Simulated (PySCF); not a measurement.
Two species compared at the same levels of theory.

First species: 2-cyclobutene-1-one, C4H4O.
Z-matrix (Å and degrees, PBE0-D3(BJ)/def2-SVP geometry), rows numbered from 1:
```
O 
C   1  1.1947
C   2  1.4918  1  136.62
C   3  1.3503  2   91.17  1   179.48
C   4  1.5159  3   96.61  2     0.24
H   3  1.0918  2  134.59  1    -0.36
H   4  1.0927  3  132.27  2  -179.71
H   5  1.1026  2  115.03  1   -63.30
H   5  1.1027  2  114.86  1    64.53
```

Second species: Methylisothiocyanate, C₂H₃NS.
Geometry (PBE0-D3(BJ)/def2-SVP, Å), atoms numbered from 1 in this order:
```xyz
7
C2H3NS angstrom
C     -0.9948   -0.0452    0.1298
N      0.4016    0.0275    0.1283
C      1.5815    0.0743    0.1265
S      3.1672    0.1394    0.1244
H     -1.3614   -0.5429   -0.7828
H     -1.4385    0.9628    0.1725
H     -1.3557   -0.6160    1.0009
```

Levels: B3LYP/def2-SVPD for dipole moment, HOMO energy, LUMO energy, HOMO–LUMO gap, static isotropic polarisability and electronic spatial extent ⟨r²⟩ about the centre of nuclear charge; TDDFT B3LYP/def2-SVPD for lowest singlet excitation; TDA B3LYP/def2-SVPD for lowest triplet excitation (Tamm–Dancoff); ΔSCF B3LYP/def2-SVPD for vertical ionisation energy; PBE0-D3(BJ)/def2-SVP for rotational constant A and rotational constant C. Geometries: PBE0-D3(BJ)/def2-SVP. Each species is one conformer at its optimised geometry, gas phase, non-relativistic unless stated; the electronic structure was computed with PySCF and density fitting.

Values for the first species:

| Item | Value |
| --- | --- |
| Dipole moment | 3.57 D |
| HOMO energy | -7.21 eV |
| LUMO energy | -1.84 eV |
| HOMO–LUMO gap | 5.37 eV |
| Lowest singlet excitation | 3.85 eV |
| Lowest triplet excitation (Tamm–Dancoff) | 3.43 eV |
| Static isotropic polarisability | 48.5 au |
| Vertical ionisation energy | 9.74 eV |
| Electronic spatial extent ⟨r²⟩ about the centre of nuclear charge | 339 bohr² |
| Rotational constant A | 12.636 GHz |
| Rotational constant C | 3.846 GHz |

(1) Estimate the same properties for the second species, and the change in each.

Results:

(1) 
| property | first | second | second less first |
| --- | --- | --- | --- |
| dipole moment | 3.57 D | 3.96 D | +0.39 D |
| HOMO energy | -7.21 eV | -6.82 eV | +0.39 eV |
| LUMO energy | -1.84 eV | -0.10 eV | +1.74 eV |
| HOMO–LUMO gap | 5.37 eV | 6.72 eV | +1.35 eV |
| lowest singlet excitation | 3.85 eV | 5.20 eV | +1.35 eV |
| lowest triplet excitation (Tamm–Dancoff) | 3.43 eV | 4.58 eV | +1.15 eV |
| static isotropic polarisability | 48.5 au | 58.5 au | +10.0 au |
| vertical ionisation energy | 9.74 eV | 9.27 eV | -0.47 eV |
| electronic spatial extent ⟨r²⟩ about the centre of nuclear charge | 339 bohr² | 489 bohr² | +150 bohr² |
| rotational constant A | 12.636 GHz | 157.335 GHz | +144.699 GHz |
| rotational constant C | 3.846 GHz | 2.433 GHz | -1.413 GHz |

On the first: The polarisability is 7.18 Å³ as a volume (1 au = 0.148185 Å³), or 1.35 au for each of the 36 electrons.

On the second: The ΔSCF ionisation energy exceeds −ε(HOMO) by 2.45 eV with B3LYP. The 10 singlets span 5.20 to 7.41 eV, and their oscillator strengths add up to 1.12.

Wall times with 7 to 9 atoms in the input: PBE0-D3(BJ)/def2-SVP geometry optimisation (2 runs), 19 to 22 s each; TDDFT B3LYP/def2-SVPD (2 runs), 9.7 to 41 s each. They ran on one thread of Arm Neoverse V1 or Intel Xeon Platinum 8375C. Each time covers all that its run computed. The hosts were shared, so the times are rough.
